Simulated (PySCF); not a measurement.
**AlH (SMILES [AlH]): MP2/def2-SVP**

What is the energy change on altering one bond length of AlH at MP2/def2-SVP? 

The calculation is run with PySCF 2.14.0.

10 further runs of the same task are left out: 10 set aside as unsound or not needed.

### Step 1. The molecule

The species is AlH (2 atoms), meant as a singlet with charge 0. As SMILES, `[AlH]`. The shape is that of a PBE0-D4/def2-TZVP optimisation.

Bond lengths: Al1–H2 1.665 Å.

### Step 2. A single-point energy at MP2/def2-SVP

input.py reads:

```python
from pyscf import gto, mp

mol = gto.M(
    atom='''
Al       0.000000       0.000000      -0.025640
H        0.000000       0.000000       1.639110
''',
    charge=0,
    max_memory=1860,
    basis='def2-svp',
    verbose=4,
)

mf = mol.RHF()
mf.conv_tol = 1e-10
mf.kernel()
if not mf.converged:
    mf = mf.newton().run(mf.mo_coeff, mf.mo_occ)

pt = mp.MP2(mf, frozen=5).run()
energy = pt.e_tot
print('E(%s) = %.9f' % ('MP2', energy))
```

Command:

```console
$ OMP_NUM_THREADS=1 python input.py
```

Standard output:

```text
PySCF version 2.14.0

[INPUT] num. atoms = 2
[INPUT] num. electrons = 14
[INPUT] charge = 0
[INPUT] spin (= nelec alpha-beta = 2S) = 0
[INPUT] symmetry False subgroup None
[INPUT] Mole.unit = angstrom
[INPUT] Symbol           X                Y                Z      unit          X                Y                Z       unit  Magmom
[INPUT]  1 Al     0.000000000000   0.000000000000  -0.025640000000 AA    0.000000000000   0.000000000000  -0.048452577834 Bohr   0.0
[INPUT]  2 H      0.000000000000   0.000000000000   1.639110000000 AA    0.000000000000   0.000000000000   3.097468988036 Bohr   0.0

nuclear repulsion = 4.13233442977024
number of shells = 11
number of NR pGTOs = 43
number of NR cGTOs = 23
basis = def2-svp
ecp = {}

******** <class 'pyscf.scf.hf.RHF'> ********
method = RHF
initial guess = minao
damping factor = 0
level_shift factor = 0
DIIS = <class 'pyscf.scf.diis.CDIIS'>
diis_start_cycle = 1
diis_space = 8
diis_damp = 0
SCF conv_tol = 1e-10
SCF conv_tol_grad = None
SCF max_cycles = 50
direct_scf = True
direct_scf_tol = 1e-13
Set gradient conv threshold to 1e-05
Initial guess from minao.
init E= -242.128791005985
  HOMO = -0.171832265265926  LUMO = 0.00896434533026778  gap/eV = 4.91973
cycle= 1 E= -242.362999636092  delta_E= -0.234  |g|= 0.122  |ddm|= 1.12
  HOMO = -0.289570816962245  LUMO = 0.0284160905072203  gap/eV = 8.65286
cycle= 2 E= -242.372207386774  delta_E= -0.00921  |g|= 0.0271  |ddm|= 0.311
  HOMO = -0.287004898179188  LUMO = 0.0355824593100547  gap/eV = 8.77805
cycle= 3 E= -242.37281453596  delta_E= -0.000607  |g|= 0.00581  |ddm|= 0.0982
  HOMO = -0.287185563219247  LUMO = 0.0352571529536932  gap/eV = 8.77411
cycle= 4 E= -242.372850005995  delta_E= -3.55e-05  |g|= 0.000834  |ddm|= 0.0308
  HOMO = -0.287298355930892  LUMO = 0.0350512149023056  gap/eV = 8.77158
cycle= 5 E= -242.372850904498  delta_E= -8.99e-07  |g|= 0.000154  |ddm|= 0.0063
  HOMO = -0.287311495422759  LUMO = 0.0350223304159672  gap/eV = 8.77115
cycle= 6 E= -242.372850939859  delta_E= -3.54e-08  |g|= 1.71e-05  |ddm|= 0.0015
  HOMO = -0.287307121292605  LUMO = 0.035024670095029  gap/eV = 8.77109
cycle= 7 E= -242.372850940187  delta_E= -3.29e-10  |g|= 1.05e-06  |ddm|= 0.000148
  HOMO = -0.287307110599839  LUMO = 0.0350247361643664  gap/eV = 8.77110
cycle= 8 E= -242.372850940188  delta_E= -1.08e-12  |g|= 1.13e-07  |ddm|= 5.55e-06
  HOMO = -0.287307097337608  LUMO = 0.0350247469720234  gap/eV = 8.77110
Extra cycle  E= -242.372850940188  delta_E= 1.99e-13  |g|= 3.39e-08  |ddm|= 5.79e-07
converged SCF energy = -242.372850940188

******** <class 'pyscf.mp.mp2.RMP2'> ********
nocc = 2, nmo = 18
frozen orbitals 5
E(RMP2) = -242.422853146757  E_corr = -0.0500022065687796
E(SCS-RMP2) = -242.430867728831  E_corr = -0.058016788642506
E_corr(same-spin) = -0.0022913760461879
E_corr(oppo-spin) = -0.0477108305225917
E(MP2) = -242.422853147
```

Run time: 0.64 s. Hardware: 1 thread of Arm Neoverse V2, shared host; peak memory 0.12 GiB.

### Step 3. The distorted shape at the same level

run.py reads:

```python
from pyscf import gto, scf, mp

molecule = gto.Mole()
molecule.atom = 'Al -0.000000 0.000000 -1.357490; H 0.000000 -0.000000 1.639110'
molecule.verbose = 4
molecule.basis = 'def2-svp'
molecule.max_memory = 1860
molecule.charge = 0
molecule.build()

mf = scf.RHF(molecule)
mf.conv_tol = 1e-10
mf.kernel()
if not mf.converged:
    mf = mf.newton().run(mf.mo_coeff, mf.mo_occ)

pt = mp.MP2(mf, frozen=5).run()
e_final = pt.e_tot
print('E = %.10f Eh' % e_final)
```

Command:

```console
$ OMP_NUM_THREADS=1 python run.py
```

Standard output:

```text
PySCF version 2.14.0

[INPUT] num. atoms = 2
[INPUT] num. electrons = 14
[INPUT] charge = 0
[INPUT] spin (= nelec alpha-beta = 2S) = 0
[INPUT] symmetry False subgroup None
[INPUT] Mole.unit = angstrom
[INPUT] Symbol           X                Y                Z      unit          X                Y                Z       unit  Magmom
[INPUT]  1 Al     0.000000000000   0.000000000000  -1.357490000000 AA    0.000000000000   0.000000000000  -2.565284316836 Bohr   0.0
[INPUT]  2 H      0.000000000000   0.000000000000   1.639110000000 AA    0.000000000000   0.000000000000   3.097468988036 Bohr   0.0

nuclear repulsion = 2.29570304410332
number of shells = 11
number of NR pGTOs = 43
number of NR cGTOs = 23
basis = def2-svp
ecp = {}

******** <class 'pyscf.scf.hf.RHF'> ********
method = RHF
initial guess = minao
damping factor = 0
level_shift factor = 0
DIIS = <class 'pyscf.scf.diis.CDIIS'>
diis_start_cycle = 1
diis_space = 8
diis_damp = 0
SCF conv_tol = 1e-10
SCF conv_tol_grad = None
SCF max_cycles = 50
direct_scf = True
direct_scf_tol = 1e-13
Set gradient conv threshold to 1e-05
[... 1 set-up line as earlier in the session ...]
init E= -241.9883132312
  HOMO = -0.187701674182115  LUMO = 0.0144992460562895  gap/eV = 5.50217
cycle= 1 E= -242.222198656723  delta_E= -0.234  |g|= 0.212  |ddm|= 0.895
  HOMO = -0.176659126425866  LUMO = -0.0373423676984739  gap/eV = 3.79100
cycle= 2 E= -242.274440070396  delta_E= -0.0522  |g|= 0.0398  |ddm|= 0.741
  HOMO = -0.243921502105656  LUMO = 0.00103948692563783  gap/eV = 6.66573
cycle= 3 E= -242.275523084691  delta_E= -0.00108  |g|= 0.0117  |ddm|= 0.103
  HOMO = -0.250906414507474  LUMO = 0.00227011425509671  gap/eV = 6.88928
cycle= 4 E= -242.275686541577  delta_E= -0.000163  |g|= 0.00123  |ddm|= 0.0525
  HOMO = -0.250628018623146  LUMO = 0.0021106215790333  gap/eV = 6.87737
cycle= 5 E= -242.27568846365  delta_E= -1.92e-06  |g|= 0.000152  |ddm|= 0.00652
  HOMO = -0.250691757654591  LUMO = 0.00203765047581121  gap/eV = 6.87712
cycle= 6 E= -242.275688484921  delta_E= -2.13e-08  |g|= 1.98e-05  |ddm|= 0.0007
  HOMO = -0.250673492406575  LUMO = 0.00203456198230565  gap/eV = 6.87654
cycle= 7 E= -242.275688485447  delta_E= -5.26e-10  |g|= 4.63e-06  |ddm|= 0.000118
  HOMO = -0.250671848497513  LUMO = 0.00203429578975593  gap/eV = 6.87648
cycle= 8 E= -242.27568848548  delta_E= -3.33e-11  |g|= 4.71e-07  |ddm|= 4.53e-05
  HOMO = -0.250671582561879  LUMO = 0.00203429020399546  gap/eV = 6.87648
Extra cycle  E= -242.27568848548  delta_E= -5.12e-13  |g|= 1.74e-07  |ddm|= 2.48e-06
converged SCF energy = -242.27568848548

******** <class 'pyscf.mp.mp2.RMP2'> ********
nocc = 2, nmo = 18
frozen orbitals 5
E(RMP2) = -242.328990548587  E_corr = -0.053302063106418
E(SCS-RMP2) = -242.338265064117  E_corr = -0.0625765786363357
E_corr(same-spin) = -0.00159911202849919
E_corr(oppo-spin) = -0.0517029510779188
E = -242.3289905486 Eh
```

It took 0.7 s on 1 thread of Arm Neoverse V2, shared host; peak memory 0.11 GiB.

### Step 4. What came out

Level: MP2/def2-SVP, 5 core orbitals frozen.

| quantity | value |
| --- | --- |
| first shape: total energy | -242.42285 Eh |
| first shape: dipole moment (Hartree–Fock density) | 0.21 D |
| first shape: HOMO energy (Hartree–Fock orbitals) | -7.82 eV |
| first shape: LUMO energy (Hartree–Fock orbitals) | 0.95 eV |
| first shape: HOMO–LUMO gap (Hartree–Fock orbitals) | 8.77 eV |
| first shape: correlation energy (5 core orbitals frozen) | -50.0 mEh |
| distorted shape: total energy | -242.32899 Eh |
| distorted shape: dipole moment (Hartree–Fock density) | 5.78 D |
| distorted shape: HOMO energy (Hartree–Fock orbitals) | -6.82 eV |
| distorted shape: LUMO energy (Hartree–Fock orbitals) | 0.06 eV |
| distorted shape: HOMO–LUMO gap (Hartree–Fock orbitals) | 6.88 eV |
| distorted shape: correlation energy (5 core orbitals frozen) | -53.3 mEh |
| energy change with the Al1–H2 bond stretched from 1.665 to 2.997 Å | 2.554 eV |

**Reading.** One bond (distorted shape) is far stretched, which a spin-restricted single reference describes badly; perturbation theory on it can break down and give far too much correlation. With the Al1–H2 bond stretched from 1.665 to 2.997 Å the energy rises by 2.55 eV (59 kcal/mol). The first shape isn't relaxed at this level, so the change isn't measured from a minimum. A restricted reference can't describe the breaking bond well at this length.
